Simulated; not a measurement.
Born–Oppenheimer molecular dynamics of BH₆P (8 atoms, charge 0, multiplicity 1). It starts at the highest image of a converged band. Of that band: The profile has 3 maxima (images 2, 5, 7) with wells between them (images 4, 6): this band takes more than one step, which may be the mechanism or a detour left from its start path. A vibrational analysis at the climbing image gives one clearly imaginary mode, 649i cm⁻¹: a first-order saddle point.

Method: RKS r2SCAN-D4/def2-SVP.

```
ensemble                      : NVE (velocity Verlet)
time step                     : 0.5 fs
steps asked                   : 200
starting velocities drawn for : 100 K
seed                          : 11410
```

Frames 0.5 fs apart, positions in Å, forces in eV/Å.

Velocities at 30 fs (Å/ps):

```
B 0.13 10.76 -3.32
H -0.58 3.07 8.22
H -5.48 -12.46 -1.80
H -2.75 -5.64 1.42
P 0.17 -3.38 0.72
H -1.61 12.16 0.22
H -2.62 -2.34 15.74
H 6.55 -6.20 -10.32
```

```xyz
8
Properties=species:S:1:pos:R:3:forces:R:3 time_fs=30 energy_less_start_eV=-0.060 T=177
B -0.046 -0.171 0.179 0.18 0.07 -0.30
H 0.103 0.662 1.072 -0.02 -0.12 -0.08
H 0.813 -0.273 -0.663 0.02 0.25 0.09
H -1.192 -0.351 -0.148 -0.18 0.16 0.07
P -0.092 -2.389 0.879 -0.04 0.04 0.64
H -0.124 -2.502 -0.526 0.06 0.08 -0.20
H 1.303 -2.677 0.945 0.12 -0.08 0.00
H 0.280 -0.897 1.282 -0.13 -0.41 -0.22
8
Properties=species:S:1:pos:R:3:forces:R:3 time_fs=30.5 energy_less_start_eV=-0.061 T=179
B -0.046 -0.165 0.178 0.10 0.05 -0.25
H 0.103 0.664 1.076 -0.01 -0.13 -0.13
H 0.810 -0.279 -0.664 0.05 0.28 0.06
H -1.193 -0.354 -0.147 -0.14 0.18 0.08
P -0.091 -2.391 0.879 -0.07 0.07 0.65
H -0.124 -2.496 -0.526 0.08 0.07 -0.19
H 1.302 -2.678 0.953 0.14 -0.09 -0.02
H 0.283 -0.900 1.276 -0.14 -0.42 -0.20
8
Properties=species:S:1:pos:R:3:forces:R:3 time_fs=31 energy_less_start_eV=-0.062 T=180
B -0.046 -0.160 0.176 0.01 0.03 -0.21
H 0.102 0.665 1.079 -0.01 -0.14 -0.17
H 0.807 -0.284 -0.665 0.08 0.31 0.03
H -1.195 -0.356 -0.146 -0.09 0.20 0.08
P -0.091 -2.393 0.879 -0.10 0.08 0.66
H -0.125 -2.490 -0.527 0.10 0.05 -0.17
H 1.301 -2.680 0.961 0.15 -0.10 -0.04
H 0.285 -0.905 1.270 -0.14 -0.44 -0.18
8
Properties=species:S:1:pos:R:3:forces:R:3 time_fs=31.5 energy_less_start_eV=-0.063 T=182
B -0.046 -0.154 0.174 -0.07 0.01 -0.16
H 0.102 0.666 1.083 0.00 -0.14 -0.20
H 0.805 -0.288 -0.665 0.10 0.33 0.00
H -1.197 -0.357 -0.145 -0.03 0.22 0.09
P -0.091 -2.394 0.880 -0.11 0.09 0.64
H -0.125 -2.484 -0.528 0.12 0.04 -0.15
H 1.300 -2.682 0.969 0.15 -0.11 -0.06
H 0.288 -0.910 1.264 -0.14 -0.44 -0.15
8
Properties=species:S:1:pos:R:3:forces:R:3 time_fs=32 energy_less_start_eV=-0.065 T=184
B -0.046 -0.149 0.172 -0.16 -0.01 -0.13
H 0.102 0.666 1.085 0.00 -0.14 -0.22
H 0.803 -0.292 -0.666 0.13 0.35 -0.03
H -1.200 -0.359 -0.143 0.02 0.24 0.09
P -0.091 -2.396 0.880 -0.13 0.08 0.62
H -0.125 -2.477 -0.529 0.14 0.03 -0.11
H 1.300 -2.684 0.976 0.14 -0.12 -0.08
H 0.290 -0.917 1.257 -0.14 -0.43 -0.13
8
Properties=species:S:1:pos:R:3:forces:R:3 time_fs=32.5 energy_less_start_eV=-0.067 T=187
B -0.046 -0.144 0.171 -0.24 -0.04 -0.10
H 0.101 0.666 1.088 0.01 -0.13 -0.23
H 0.801 -0.295 -0.667 0.14 0.37 -0.06
H -1.202 -0.359 -0.142 0.06 0.26 0.08
P -0.091 -2.398 0.881 -0.13 0.05 0.58
H -0.125 -2.470 -0.531 0.16 0.01 -0.07
H 1.301 -2.686 0.984 0.13 -0.12 -0.10
H 0.292 -0.925 1.250 -0.14 -0.41 -0.10
8
Properties=species:S:1:pos:R:3:forces:R:3 time_fs=33 energy_less_start_eV=-0.070 T=190
B -0.046 -0.138 0.169 -0.30 -0.06 -0.09
H 0.101 0.666 1.089 0.02 -0.11 -0.24
H 0.799 -0.297 -0.667 0.16 0.39 -0.08
H -1.204 -0.359 -0.140 0.10 0.27 0.08
P -0.091 -2.400 0.882 -0.13 0.01 0.54
H -0.124 -2.464 -0.533 0.17 0.00 -0.02
H 1.301 -2.688 0.991 0.11 -0.13 -0.12
H 0.293 -0.934 1.243 -0.13 -0.38 -0.08
8
Properties=species:S:1:pos:R:3:forces:R:3 time_fs=33.5 energy_less_start_eV=-0.073 T=194
B -0.046 -0.133 0.167 -0.36 -0.08 -0.08
H 0.101 0.665 1.091 0.04 -0.09 -0.23
H 0.798 -0.298 -0.668 0.16 0.40 -0.10
H -1.205 -0.358 -0.138 0.14 0.28 0.07
P -0.091 -2.401 0.882 -0.12 -0.04 0.49
H -0.123 -2.457 -0.534 0.19 -0.01 0.03
H 1.302 -2.691 0.998 0.08 -0.13 -0.14
H 0.294 -0.943 1.236 -0.12 -0.33 -0.05
8
Properties=species:S:1:pos:R:3:forces:R:3 time_fs=34 energy_less_start_eV=-0.076 T=198
B -0.046 -0.128 0.165 -0.39 -0.10 -0.08
H 0.100 0.665 1.091 0.05 -0.07 -0.22
H 0.797 -0.298 -0.670 0.16 0.41 -0.10
H -1.207 -0.357 -0.136 0.16 0.29 0.06
P -0.091 -2.403 0.883 -0.11 -0.10 0.44
H -0.122 -2.450 -0.536 0.20 -0.03 0.08
H 1.303 -2.695 1.004 0.05 -0.13 -0.16
H 0.295 -0.954 1.228 -0.11 -0.28 -0.02
8
Properties=species:S:1:pos:R:3:forces:R:3 time_fs=34.5 energy_less_start_eV=-0.080 T=203
B -0.046 -0.122 0.163 -0.41 -0.12 -0.09
H 0.100 0.664 1.091 0.06 -0.04 -0.19
H 0.797 -0.297 -0.671 0.15 0.41 -0.11
H -1.208 -0.355 -0.134 0.17 0.29 0.04
P -0.091 -2.405 0.884 -0.10 -0.18 0.39
H -0.120 -2.444 -0.538 0.21 -0.04 0.13
H 1.304 -2.698 1.010 0.01 -0.13 -0.17
H 0.296 -0.965 1.220 -0.09 -0.20 0.01
8
Properties=species:S:1:pos:R:3:forces:R:3 time_fs=35 energy_less_start_eV=-0.083 T=207
B -0.047 -0.117 0.161 -0.41 -0.14 -0.11
H 0.100 0.663 1.091 0.08 0.00 -0.16
H 0.797 -0.296 -0.673 0.14 0.42 -0.10
H -1.209 -0.352 -0.131 0.17 0.29 0.02
P -0.091 -2.406 0.884 -0.09 -0.27 0.33
H -0.117 -2.437 -0.539 0.21 -0.05 0.17
H 1.305 -2.702 1.016 -0.03 -0.12 -0.18
H 0.296 -0.976 1.213 -0.07 -0.12 0.04
8
Properties=species:S:1:pos:R:3:forces:R:3 time_fs=35.5 energy_less_start_eV=-0.086 T=211
B -0.047 -0.112 0.159 -0.39 -0.16 -0.14
H 0.101 0.662 1.090 0.09 0.03 -0.12
H 0.797 -0.293 -0.675 0.12 0.42 -0.09
H -1.209 -0.349 -0.129 0.15 0.28 0.00
P -0.091 -2.408 0.885 -0.07 -0.37 0.28
H -0.114 -2.431 -0.540 0.22 -0.07 0.20
H 1.306 -2.706 1.021 -0.06 -0.12 -0.20
H 0.296 -0.988 1.205 -0.05 -0.02 0.06
```

Of the whole run (100 fs, mean temperature of the second half 249 K): The conserved energy stayed within 0.028 meV per atom of its start (net change 0.0025 meV per atom), so the integration is sound. The kinetic energy rose, since the run started high on the potential surface and went downhill. It ends in pieces (BH3 + H3P), so much of that is their flight and rotation, not heat. A run of 0.1 ps of so small a system gives no equilibrium averages. The orbitals stay closed-shell, which can raise the energy where a bond breaks towards radicals; this wasn't checked here.

Run time: 3.4 min on 2 threads of Intel(R) Xeon(R) Platinum 8259CL CPU @ 2.50GHz (Skylake/Cascade Lake) (shared host), peak memory 0.14 GiB.
